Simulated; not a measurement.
Structure relaxation of TiSn

Method: DFT PBE, scalar-relativistic, plane waves, PAW. Cutoff 420 eV, Γ-centred k mesh, Gaussian smearing, no spin polarisation in the final step.

TiSn was placed on the nickel arsenide structure type (P6_3/mmc, No. 194), with Ti in place of Ni, Sn in place of As, at a guessed volume.

```xyz
4
Lattice="3.9147 0.0000 0.0000 -1.9573 3.3902 0.0000 0.0000 0.0000 5.5924" Properties=species:S:1:pos:R:3 pbc="T T T"
Ti    0.0000    0.0000    0.0000
Ti    0.0000    0.0000    2.7962
Sn    0.0000    2.2601    1.3981
Sn    1.9573    1.1301    4.1943
```

Cell and atoms relax at zero pressure; the relaxation can't lower the symmetry of the start. After a coarse first stage the cell is made exact in the group found at 0.06 Å.

The zero of energy is the elements' standard structures at the same level; no fitted shifts are applied.

**Question.** What does it relax into?

**Answer.** It keeps P6_3/mmc (No. 194). The result has the nickel arsenide (Ti on Ni sites) structure. Conventional cell: a = 3.906 Å, c = 6.786 Å. Around Ti lie 6 Sn at 2.82 Å; around Sn lie 6 Ti at 2.82 Å.

```cif
data_structure
_symmetry_space_group_name_H-M 'P6_3/mmc'
_symmetry_Int_Tables_number 194
_cell_length_a 3.9062
_cell_length_b 3.9062
_cell_length_c 6.7862
_cell_angle_alpha 90.000
_cell_angle_beta 90.000
_cell_angle_gamma 120.000
_cell_volume 89.68
loop_
_atom_site_label
_atom_site_type_symbol
_atom_site_symmetry_multiplicity
_atom_site_Wyckoff_symbol
_atom_site_fract_x
_atom_site_fract_y
_atom_site_fract_z
_atom_site_occupancy
Ti1 Ti 2 a 0.00000 0.00000 0.00000 1
Sn1 Sn 2 c 0.33333 0.66667 0.25000 1
```

**Question.** What are its volume, energy, density and gap?

**Answer.** The volume per atom is 22.42 Å³ and the density is 6.17 g/cm³. The energy over the elements is -0.10 eV/atom and the gap on the 12×12×8 mesh is 0 eV (a metal).

The final run used a 12×12×8 mesh on its 4-atom cell and 0.10 eV smearing. The k mesh leaves about 4 meV/atom of noise in metals. A structure relaxed within its symmetry needn't be a true minimum.

Cost: 3 runs of about 1.7 core-minutes in all, on Arm Neoverse V2 (shared hosts).